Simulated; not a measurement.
The input, for the program:

```yaml
crystal:
  periodic: [false, false, false]
  atoms:
    - {symbol: Ge, position_ang: [0.000000, 0.000000, 0.000000]}
    - {symbol: N, position_ang: [0.000000, 0.000000, 1.821500]}
basis:
  gaussian: {orbitals: "6-31G*"}
total_charge: -1
magnetization: {spin_polarized: true, initial_magnetization: 4}
correlation: {method: bccd, electrons: outside_noble_gas, diis_vectors: 4}
scf: {lower_state_search: off}
```

```sh
$ dft run in.yaml --threads 1 --pin off --events-out ev --progress --plain --max-ram 2393MiB
```

Log:

```
these checks for a lower state are left out or cut short: stability, starts, cluster_reference, orbital_swaps, neighbouring_geometries, increment
447 factors; integrals over basis functions are off by at most 5.3e-4 eV
mean field evaluation 1: about -57939.2891 eV, gradient 2.2e1 eV
mean field evaluation 2: about -57939.2911 eV, gradient 2.2e1 eV
mean field evaluation 4: about -57942.9622 eV, gradient 2.8e0 eV
mean field evaluation 8: about -57943.2241 eV, gradient 5.2e-1 eV
mean field evaluation 16: about -57943.2434 eV, gradient 2.1e-6 eV
mean field -57943.24340747 eV, -2129.3749198835 hartree, gradient 2.1e-6 eV, S^2 6.022341; 0 other end points of the search recorded, 0 dependent functions left out
15 core orbitals not correlated: weight in the atoms' cores, before any rotation towards them, 0.995 or more for the frozen orbitals, at most 0.004 for the correlated occupied ones
reference -57943.24340747 eV, -2129.3749198835 hartree; 7, 3 occupied and 28, 32 virtual orbitals, 447 factors
second order -4.50289158 eV of doubles, -0.00000000 eV of singles
cycle   1  -5.03912123 eV  change   -5.4e-1 eV  update   7.6e-2
cycle   2  -5.26889480 eV  change   -2.3e-1 eV  update   3.3e-2
cycle   3  -5.30704293 eV  change   -3.8e-2 eV  update   2.3e-2
cycle   4  -5.30713059 eV  change   -8.8e-5 eV  update   1.6e-2
cycle   5  -5.29772854 eV  change    9.4e-3 eV  update   6.3e-3
cycle   6  -5.29410178 eV  change    3.6e-3 eV  update   2.3e-3
cycle   7  -5.29360832 eV  change    4.9e-4 eV  update   1.0e-3
cycle   8  -5.29405599 eV  change   -4.5e-4 eV  update   4.6e-4
cycle   9  -5.29384593 eV  change    2.1e-4 eV  update   2.1e-4
cycle  10  -5.29385861 eV  change   -1.3e-5 eV  update   1.0e-4
cycle  11  -5.29385288 eV  change    5.7e-6 eV  update   4.4e-5
cycle  12  -5.29383933 eV  change    1.4e-5 eV  update   2.2e-5
cycle  13  -5.29383548 eV  change    3.9e-6 eV  update   8.5e-6
Total energy: -57948.53724295 eV, -2129.5694647490 hartree
Checks for a lower state left out: stability, starts, cluster_reference, orbital_swaps, neighbouring_geometries, increment
```

Ran on 1 thread of Intel Xeon 6975P-C, shared host: 0.93 s wall, 0.13 GiB peak host memory.
